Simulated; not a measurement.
A run for the program: R-CCSD(T)/aug-cc-pVDZ on CH2O (SMILES C=O) with ghost functions, monomers drawn apart or pushed together.

Input:
```yaml
crystal:
  periodic: [false, false, false]
  atoms:
    - {symbol: C, position_ang: [-0.05060852, 0.47689935, 3.92851371]}
    - {symbol: O, position_ang: [0.51605128, -0.52971924, 3.59419054]}
    - {symbol: H, position_ang: [-0.21463501, 0.71627706, 4.99484645]}
    - {symbol: H, position_ang: [-0.42874008, 1.20073903, 3.18501204]}
basis:
  gaussian:
    orbitals: aug-cc-pVDZ
    ghost_atoms:
      - {symbol: C, position_ang: [0.43440576, -0.15437601, -0.13975507]}
      - {symbol: O, position_ang: [-0.14454213, 0.89753345, -0.22196946]}
      - {symbol: H, position_ang: [-0.10029360, -1.12086560, -0.13961675]}
      - {symbol: H, position_ang: [1.53564523, -0.21590842, -0.08094594]}
magnetization: {spin_polarized: false}
correlation: {method: ccsd_t, electrons: outside_noble_gas}
scf: {lower_state_search: off}
```

The log:

```
WARN dft: RAYON_NUM_THREADS=2 ignored (pool sized by the plan → 2); use --threads N
Functional definition: HF
these checks for a lower state are left out or cut short: stability, starts, cluster_reference, orbital_swaps, neighbouring_geometries, increment
integrals: 0.22 GiB planned
1048 factors; integrals over basis functions are off by at most 9.2e-4 eV
mean field: 0.23 GiB planned
mean field evaluation 1: about -3096.9694 eV, gradient 3.1e1 eV
mean field evaluation 2: about -3096.9706 eV, gradient 3.1e1 eV
mean field evaluation 4: about -3098.9559 eV, gradient 2.3e0 eV
mean field evaluation 8: about -3098.9821 eV, gradient 9.9e-4 eV
mean field -3098.98208097 eV, -113.8854909102 hartree, gradient 5.7e-7 eV, S^2 0.000000; 0 other end points of the search recorded, 0 dependent functions left out
2 core orbitals not correlated
reference -3098.98208097 eV, -113.8854909102 hartree; 6, 6 occupied and 120, 120 virtual orbitals, 1048 factors
second order -9.05701803 eV of doubles, -0.00000000 eV of singles
coupled cluster: 0.66 GiB planned
cycle   1  -9.08876911 eV  change   -3.2e-2 eV  update   8.4e-2
cycle   2  -9.36703009 eV  change   -2.8e-1 eV  update   2.6e-2
cycle   3  -9.45429363 eV  change   -8.7e-2 eV  update   1.4e-2
cycle   4  -9.44745513 eV  change    6.8e-3 eV  update   3.5e-3
cycle   5  -9.44760122 eV  change   -1.5e-4 eV  update   1.4e-3
cycle   6  -9.44835031 eV  change   -7.5e-4 eV  update   4.7e-4
cycle   7  -9.44820409 eV  change    1.5e-4 eV  update   1.6e-4
cycle   8  -9.44815959 eV  change    4.4e-5 eV  update   5.1e-5
cycle   9  -9.44816924 eV  change   -9.6e-6 eV  update   2.1e-5
cycle  10  -9.44817019 eV  change   -9.5e-7 eV  update   5.4e-6
perturbative correction -0.32487919 eV, -0.0119390900 hartree
Total energy: -3108.75513035 eV, -114.2446438505 hartree
Checks for a lower state left out: stability, starts, cluster_reference, orbital_swaps, neighbouring_geometries, increment
```

The run converged.

Cost: very roughly 12 core-seconds.
